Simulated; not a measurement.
We consider rock-salt HfN, described by LC-ωPBE (plane waves, PAW).

Excerpt of the program's output:

```
WARN output.stress: scf.exx.energy_threshold = 1e-6 eV is looser than the 2e-8 eV advised for a stress under a hybrid functional (1e-8 eV for each atom of the …
Crystal: 2 atoms, lattice volume = 22.793 Å³
Basis set: ecut = 460 eV, 531 PW (Γ), exchange–correlation on 48×48×48 points (8 copies of the dense FFT grid, shifted against one another)
Bands: 20, of which v1, the nominal top of the filled ones, is band 16 counted from 1 (15 counted from 0)
Symmetry: 48 space group operations
Space group: Fm-3m (ITA 225), of the structure as read, at distance tolerance 2.8e-5 Å
k-points: 47 of 1000
SCF iter   1: F=—  HF=-16108.671577 eV  |F-HF|=—  |Δ(HF+E_count)|=         —  Δρ=4.93e-3  dr2=6.15e-3
SCF iter   2: F=—  HF=-16108.670429 eV  |F-HF|=—  |Δ(HF+E_count)|=   1.15e-3  Δρ=1.27e-3  dr2=3.68e-4
  ...
SCF 1 converged in 8 iterations: F = -16108.670307 eV  dr2 = 7.57e-11
Crystal: 2 atoms, lattice volume = 22.793 Å³
Initial density: handed on by an earlier stage of this run
Functional: x = pbe(κ = 0.804, μ = 0.2195149727645171) + 1 (exact − pbe) at long range (ω = 0.7558904498503081 Å⁻¹), c = pbe(β = 0.06672455060314922)
SCF 2 converged in 8 iterations: F = -16100.164697 eV  dr2 = 4.85e-11
Crystal: 2 atoms, lattice volume = 22.793 Å³
SCF 3 converged in 7 iterations: F = -16100.216278 eV  dr2 = 1.91e-11
Crystal: 2 atoms, lattice volume = 22.793 Å³
Crystal: 2 atoms, lattice volume = 22.793 Å³
Crystal: 2 atoms, lattice volume = 22.793 Å³
Crystal: 2 atoms, lattice volume = 22.793 Å³
SCF 7 converged in 4 iterations: F = -16100.219947 eV  dr2 = 5.80e-11
Crystal: 2 atoms, lattice volume = 22.793 Å³
SCF iter   1: F=—  HF=-16100.219947 eV  |F-HF|=—  |Δ(HF+E_count)|=         —  Δρ=6.14e-7  dr2=7.64e-11
SCF iter   2: F=-16100.219947 eV  HF=-16100.219947 eV  |F-HF|=7.28e-12  |Δ(HF+E_count)|=  2.36e-11  Δρ=9.70e-8  dr2=3.73e-12
SCF 8 converged in 2 iterations: F = -16100.219947 eV  dr2 = 3.73e-12
Free energy (F): -16100.219947 eV
Internal energy: -16100.219230 eV  (E = F + TS)
E sigma→0 (E₀):  -16100.219588 eV
Fermi energy:    25.121499 eV
--- Forces (eV/Å), atoms counted from 1 ---
  atom   1  Hf     0.00000000    -0.00000000     0.00000000
  atom   2  N      0.00000000     0.00000000    -0.00000000
--- Stress (GPa, compression-positive) ---
       -0.010427       0.000000       0.000000
        0.000000      -0.010427      -0.000000
        0.000000       0.000000      -0.010427
  P = ⅓ Tr σ = -0.0104 GPa (-0.104 kbar)
```

Task: Write an input file that could have produced this run (the log leaves some choices open).

Result: One answer among several that fit: 
Input:
```yaml
crystal:
  lattice:
    - [0.0, 2.2504030727, 2.2504030727]
    - [2.2504030727, 0.0, 2.2504030727]
    - [2.2504030727, 2.2504030727, 0.0]
  atoms:
    - { symbol: Hf, position: [0.0, 0.0, 0.0] }
    - { symbol: N, position: [0.5, 0.5, 0.5] }
basis:
  ecutwfc: 460
  ecutrho_ratio: 4
  xc_grid: 2
kpoints:
  mp_grid: { grid: [10, 10, 10] }
hamiltonian:
  xc: lc_wpbe
  dispersion: none
  pseudopotentials: { kind: paw }
scf:
  occupations: { method: fermi_dirac, width: 0.05 }
  convergence: { dr2_threshold: 0.0000000002 }
output:
  forces: true
  stress: true
  eigenvalues: true
```

The PAW data were made under PBE.

Note: the run warned that the count of filled bands differs between k points.

The program is a code for electronic structure.
